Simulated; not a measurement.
Relaxation path of C2F4 (intended: SMILES FC(F)=C(F)F) (every atom displaced at random, sigma 0.30 A). Calculation: PBE0-D3(BJ)/def2-TZVP, restricted.

```xyz
6

F     -1.4034    -0.2576     0.9584
C     -0.9693     0.4008     0.3562
F     -1.3057     0.7209    -0.9502
C      0.8828    -0.2283    -0.2320
F      1.3607     0.6628    -0.9669
F      1.4349    -1.2986     0.8345
```
Charge 0, spin multiplicity 1.

Energy above the end point at the optimiser's evaluations (trial steps that it rejected included):

(evaluation, kcal/mol): (1, 231.65); (2, 97.10); (3, 51.99); (4, 35.02); (5, 7.07); (6, 0.63); (7, 0.03); (8, 0.02); (9, 0.00)

Distances along the way (Å):

```csv
evaluation,C2–C4,F1–C2,C4–F6
1,2.04,0.99,1.61
2,1.86,1.22,1.58
4,1.23,1.37,1.43
5,1.40,1.31,1.31
7,1.32,1.31,1.31
9,1.32,1.31,1.31
```

Outcome: the intended bonds are there; minimum (D2h).
